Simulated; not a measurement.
Input file:

```yaml
crystal:
  periodic: [false, false, false]
  atoms:
    - {symbol: C, position_ang: [0.000000, 0.333035, 1.722367]}
    - {symbol: O, position_ang: [0.000000, -0.312160, 0.630489]}
    - {symbol: Si, position_ang: [0.000000, -0.015246, -1.042169]}
    - {symbol: H, position_ang: [0.000000, 1.411369, -1.492570]}
basis:
  gaussian: {orbitals: def2-SVP}
total_charge: 1
magnetization: {spin_polarized: true, initial_magnetization: 2}
hamiltonian: {xc: hf, pseudopotentials: {relativity: none}}
accuracy: high
output: {orbitals: {seedname: orbitals}}
```

```sh
$ dft run in.yaml --threads 1 --pin off --events-out ev --progress --plain --max-ram 2393MiB
```

Log:

```
1008 factors; integrals over basis functions are off by at most 3.8e-9 eV
mean field evaluation 1: about -10922.0786 eV, gradient 3.6e1 eV
mean field evaluation 2: about -10922.0845 eV, gradient 3.6e1 eV
mean field evaluation 4: about -10928.1366 eV, gradient 3.3e0 eV
mean field evaluation 8: about -10928.5407 eV, gradient 1.1e0 eV
mean field evaluation 16: about -10928.7995 eV, gradient 1.9e-3 eV
mean field evaluation 32: about -10928.0315 eV, gradient 4.0e0 eV
mean field evaluation 64: about -10928.7949 eV, gradient 4.1e-1 eV
mean field evaluation 96: about -10928.0251 eV, gradient 2.6e-3 eV
mean field evaluation 128: about -10928.3061 eV, gradient 1.6e0 eV
mean field -10928.79950219 eV, -401.6259738992 hartree, gradient 1.6e-8 eV, S^2 2.020686; 3 other end points of the search recorded, 0 dependent functions left out
reference -10928.79950219 eV, -401.6259738992 hartree; 15, 13 occupied and 36, 38 virtual orbitals, 1008 factors
Total energy: -10928.79950219 eV, -401.6259738992 hartree
```

Ran on 1 thread of Arm Neoverse V2, shared host: 2 s wall, 0.11 GiB peak host memory.
